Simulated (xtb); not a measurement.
# GFN1-xTB run of C4H5ClO (SMILES ClC1=CCCO1)

Aim: the energy change on altering one bond length of C4H5ClO at GFN1-xTB, from 2 runs. 

Program for the calculation: xtb 6.7.1.

9 further runs of the same task are left out: 9 set aside as unsound or not needed.

## Step 1: Starting point

C4H5ClO has 11 atoms, charge 0, and is taken as a singlet. As SMILES, `ClC1=CCCO1`. The shape is that of a GFN2-xTB optimisation.

Bond lengths: Cl1–C2 1.700 Å, C2–C3 1.327 Å, C3–C4 1.504 Å, C4–C5 1.544 Å, C2–O6 1.358 Å, C5–O6 1.431 Å, C3–H7 1.069 Å, C4–H8 1.092 Å, C4–H9 1.092 Å, C5–H10 1.093 Å, C5–H11 1.093 Å. Some angles: Cl1–C2–C3 129.1°, Cl1–C2–O6 115.2°, C3–C2–O6 115.8°, C2–C3–C4 108.3°, C3–C4–C5 101.6°, C4–C5–O6 107.3°, C2–O6–C5 107.1°, C2–C3–H7 127.1°, C4–C3–H7 124.6°, C3–C4–H8 111.6°.

## Step 2: Energy and forces at GFN1-xTB

File .CHRG:

```
0
```

File .UHF:

```
0
```

File struc.xyz:

```xyz
11
C4H5ClO
Cl    -3.025360     0.417940     0.123040
C     -1.343520     0.180200     0.056280
C     -0.645430    -0.641610    -0.717060
C      0.812760    -0.469120    -0.392750
C      0.760040     0.618300     0.701650
O     -0.617060     0.946490     0.910030
H     -1.028970    -1.318120    -1.450860
H      1.255480    -1.397690    -0.026900
H      1.383940    -0.143480    -1.264020
H      1.168600     0.273480     1.655160
H      1.279510     1.533610     0.405410
```

On the command line:

```sh
xtb struc.xyz --grad --gfn 1 -P 1 | tee xtb.out
```

The log of the run (excerpt; [...] marks lines left out):

```text
* xtb version 6.7.1
[...]
          :  # basis functions                  40          :
[...]
          :  # electrons                        34          :
[...]
          :  Hamiltonian                  GFN1-xTB          :
[...]
          :  net charge                          0          :
          :  unpaired electrons                  0          :
[...]
   *** convergence criteria satisfied after 10 iterations ***
[...]
         ::                     SUMMARY                     ::
         :::::::::::::::::::::::::::::::::::::::::::::::::::::
         :: total energy             -20.089115617136 Eh    ::
         :: gradient norm              0.011059891761 Eh/a0 ::
         :: HOMO-LUMO gap              4.660436317212 eV    ::
         ::.................................................::
         :: SCC energy               -20.273450533292 Eh    ::
         :: -> electrostatic           0.037785030075 Eh    ::
         :: repulsion energy           0.188406910306 Eh    ::
         :: dispersion energy         -0.004071994151 Eh    ::
         :: halogen bond corr.         0.000000000000 Eh    ::
         :: add. restraining           0.000000000000 Eh    ::
         :: total charge               0.000000000000 e     ::
         :::::::::::::::::::::::::::::::::::::::::::::::::::::
[...]
        17        2.0000           -0.4056332             -11.0378 (HOMO)
        18                         -0.2343653              -6.3774 (LUMO)
[...]
     #   Z sym  total        # sym  WBO       # sym  WBO       # sym  WBO
 ---------------------------------------------------------------------------
     1  17 Cl   1.144 --     2 C    1.008
     2   6 C    3.879 --     3 C    1.777     6 O    1.039     1 Cl   1.008
     3   6 C    3.958 --     2 C    1.777     4 C    1.012     7 H    0.975
                             6 O    0.105
     4   6 C    3.998 --     3 C    1.012     5 C    0.994     9 H    0.972
                             8 H    0.972
     5   6 C    3.901 --     4 C    0.994    10 H    0.977    11 H    0.977
                             6 O    0.915
     6   8 O    2.134 --     2 C    1.039     5 C    0.915     3 C    0.105
     7   1 H    0.998 --     3 C    0.975
     8   1 H    1.010 --     4 C    0.972
     9   1 H    1.010 --     4 C    0.972
    10   1 H    1.015 --     5 C    0.977
[...]
          | TOTAL ENERGY              -20.089115617136 Eh   |
          | GRADIENT NORM               0.011059891761 Eh/α |
          | HOMO-LUMO GAP               4.660436317212 eV   |
           -------------------------------------------------
[...]
```

Standard error:

```text
normal termination of xtb
```

Run time: 0.034 s. Hardware: 1 thread of Intel Xeon Platinum 8488C (Sapphire Rapids), shared host.

## Step 3: The distorted shape

File coord:

```
$coord
     -6.103104845518      1.115573361507     -0.668352666579  cl
     -2.924887860078      0.666309872639     -0.794510782659  c
     -1.605688949738     -0.886685953840     -2.255911583877  c
      1.149890787930     -0.560727094603     -1.643054504400  c
      1.050264426640      1.494198887837      0.425061766390  c
     -1.552077419582      2.114388104678      0.818842896240  o
     -2.330474507577     -2.165104574411     -3.642592614128  h
      1.986510337825     -2.315470082147     -0.951698201706  h
      2.229264555794      0.054643320620     -3.289516185003  h
      2.208333949238      0.516802300563      3.127799092436  h
      2.031920456599      3.223884106968     -0.134750700769  h
$end
```

On the command line:

```sh
xtb coord --uhf 0 --grad --gfn 1 > coord.out 2> xtb.err
```

The log of the run (excerpt; [...] marks lines left out):

```text
* xtb version 6.7.1
[...]
          :  # basis functions                  40          :
[...]
          :  # electrons                        34          :
[...]
          :  Hamiltonian                  GFN1-xTB          :
[...]
          :  net charge                          0          :
          :  unpaired electrons                  0          :
[...]
   *** convergence criteria satisfied after 10 iterations ***
[...]
         ::                     SUMMARY                     ::
         :::::::::::::::::::::::::::::::::::::::::::::::::::::
         :: total energy             -20.018587624313 Eh    ::
         :: gradient norm              0.109586518155 Eh/a0 ::
         :: HOMO-LUMO gap              4.343487530898 eV    ::
         ::.................................................::
         :: SCC energy               -20.186628343203 Eh    ::
         :: -> electrostatic           0.036116539183 Eh    ::
         :: repulsion energy           0.172400590307 Eh    ::
         :: dispersion energy         -0.004359871418 Eh    ::
         :: halogen bond corr.         0.000000000000 Eh    ::
         :: add. restraining           0.000000000000 Eh    ::
         :: total charge              -0.000000000000 e     ::
         :::::::::::::::::::::::::::::::::::::::::::::::::::::
[...]
        17        2.0000           -0.4087540             -11.1228 (HOMO)
        18                         -0.2491338              -6.7793 (LUMO)
[...]
          | TOTAL ENERGY              -20.018587624313 Eh   |
          | GRADIENT NORM               0.109586518155 Eh/α |
          | HOMO-LUMO GAP               4.343487530898 eV   |
           -------------------------------------------------
[...]
```

Standard error:

```text
normal termination of xtb
```

Wall time 0.034 s (1 thread of Intel Xeon Platinum 8488C (Sapphire Rapids), shared host).

## Step 4: What came out

At GFN1-xTB:

| quantity | value |
| --- | --- |
| first shape: total energy | -20.08912 Eh |
| first shape: dipole moment | 2.61 D |
| first shape: HOMO energy | -11.04 eV |
| first shape: LUMO energy | -6.38 eV |
| first shape: HOMO–LUMO gap | 4.66 eV |
| first shape: dispersion energy | -10.69 kJ/mol |
| first shape: largest force on an atom | 0.319 eV/Å |
| distorted shape: total energy | -20.01859 Eh |
| distorted shape: dipole moment | 2.50 D |
| distorted shape: HOMO energy | -11.12 eV |
| distorted shape: LUMO energy | -6.78 eV |
| distorted shape: HOMO–LUMO gap | 4.34 eV |
| distorted shape: dispersion energy | -11.45 kJ/mol |
| distorted shape: largest force on an atom | 4.450 eV/Å |
| energy change with the C5–H10 bond stretched from 1.093 to 1.640 Å | 1.919 eV |

**Reading.** With the C5–H10 bond stretched from 1.093 to 1.640 Å the energy rises by 1.92 eV (185 kJ/mol). The first shape isn't relaxed at this level, so the change isn't measured from a minimum. The largest force (first shape) is 0.32 eV/Å: the shape isn't a stationary point for this species at this level. Mulliken charges (first shape) run from -0.42 on O6 to +0.34 on C2. Mulliken charges (distorted shape) run from -0.41 on O6 to +0.33 on C2.
